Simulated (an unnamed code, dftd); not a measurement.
System: CHN, charge 0, singlet. CHN (SMILES [NH+]#[C-]).
B3LYP-D3(BJ)/def2-TZVP minimum from the unnamed code:
```xyz
3

C      0.0000     0.0000    -0.7364
N      0.0000     0.0000     0.4276
H      0.0000     0.0000     1.4250
```

Quantity: enthalpy of formation at 298 K (by atomisation, with harmonic B3LYP-D3(BJ) thermal terms and the atoms' measured values of the G2/97 table; no spin-orbit terms), in kcal/mol. Radicals and triplets start from unrestricted determinants; spin-orbit coupling is neglected. Cores are frozen in correlated methods. Rows without X2C or -DK are non-relativistic. CBS(X,Y): correlation extrapolated as X^-3, Hartree-Fock from the larger set (Q,5: extrapolated as (X+1)exp(-9√X)). A bracket is a step between two methods taken in the basis named. Functionals run without relativity, which enters their misses. Double hybrids freeze cores in their MP2 part. '+ core + X2C': CCSD(T) terms for core correlation (cc-pwCVTZ) and scalar relativity (cc-pVTZ-DK). Where a partner has so few electrons that a lower coupled-cluster level is exact, that level stands in.

Compared with CCSD(T)/CBS(cc-pVQZ,cc-pV5Z) + [CCSDT(Q) - CCSD(T)]/cc-pVQZ + [CCSDTQ - CCSDT(Q)]/cc-pVDZ + core + X2C (unnamed code): 46.2 kcal/mol.

Costs are rough ratios of core time, to one figure, on one kind of shared machine, summed over the single points of the molecules; atoms, geometries and frequencies are left out. The first row took roughly 0.8 core seconds; short runs hold start-up time.

```json
[
 {"level": "PBE-D3(BJ)/def2-TZVPD", "program": "unnamed code + dftd3", "cost relative to the first row": "1"},
 {"level": "r2SCAN-D4/def2-TZVPD", "program": "unnamed code + dftd4", "cost relative to the first row": "2"},
 {"level": "B2GP-PLYP-D4/def2-TZVPD", "program": "unnamed code + dftd4", "cost relative to the first row": "2"},
 {"level": "CCSD(T)/CBS(cc-pVTZ,cc-pVQZ) + core + X2C", "program": "unnamed code", "cost relative to the first row": "30"},
 {"level": "CCSDTQ/cc-pVDZ", "program": "unnamed code", "cost relative to the first row": "200"},
 {"level": "CCSDT(Q)/cc-pVQZ", "program": "unnamed code", "cost relative to the first row": "800"}
]
```

Question: Among the rows that cost no more than CCSD(T)/CBS(cc-pVTZ,cc-pVQZ) + core + X2C, which comes nearest?

Answer: CCSD(T)/CBS(cc-pVTZ,cc-pVQZ) + core + X2C.
```tsv
level	difference (kcal/mol)
PBE-D3(BJ)/def2-TZVPD	-13.6
r2SCAN-D4/def2-TZVPD	4.6
B2GP-PLYP-D4/def2-TZVPD	3.7
CCSD(T)/CBS(cc-pVTZ,cc-pVQZ) + core + X2C	0.0
CCSDTQ/cc-pVDZ	30.9
CCSDT(Q)/cc-pVQZ	5.0
```
